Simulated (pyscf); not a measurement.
HO–AsH₂ + SiH₂ [singlet] → HO–SiH₂–AsH₂ (insertion; singlet surface; As–O broken, As–Si, O–Si formed). Optimised with ωB97X-D3(BJ)/def2-SVP in PySCF. Correlated levels are frozen-core, on RHF or UHF. ΔMP2 is the change of the MP2 total energy from the triple- to the quadruple-zeta basis. Energies in kcal/mol from the separated reactants.

| level | barrier | reaction energy |
|---|---|---|
| ωB97X-D3(BJ)/def2-TZVP | -19.7 | -96.8 |
| PBE/def2-TZVP | [?] | -89.4 |
| r²SCAN/def2-TZVP | -23.8 | -96.3 |
| PBE0-D3(BJ)/def2-TZVP | -22.1 | -94.4 |
| HF/def2-TZVP | -0.8 | -86.0 |
| MP2/def2-QZVPP | -17.9 | -97.1 |
| CCSD(T)/def2-TZVPP + ΔMP2(QZVPP) | [?] | [?] |

Some entries are withheld; supply them.


- PBE/def2-TZVP, barrier: -23.2
- CCSD(T)/def2-TZVPP + ΔMP2(QZVPP), barrier: -15.0
- CCSD(T)/def2-TZVPP + ΔMP2(QZVPP), reaction energy: -91.1

On the reactant side the descent ends in an adduct with a O–Si contact, 22.4 kcal/mol under the separated species and 2.7 kcal/mol under the saddle at ωB97X-D3(BJ)/def2-TZVP. At all levels shown the saddle geometry lies under the separated reactants, which points to a path from their complex (located at ωB97X-D3(BJ) alone). All barriers are single points on the ωB97X-D3(BJ)/def2-SVP saddle; the other levels' own saddles were not sought and may differ. What is counted as formed (O–Si) is already present as a longer contact in the reactant adduct; forming that adduct is a step of its own. This is the saddle that the search found; another between the same sides may lie lower. The CCSD(T) − MP2 part came from the unnamed code, without density fitting, on the same reference. The frozen core leaves the outer d or s,p core shells of the metals and heavy elements correlated in the MP2 and CC values, and def2-TZVPP describes them poorly, which can shift differences by a few kcal/mol. Elements up to Kr have no core potential and no relativistic terms here.
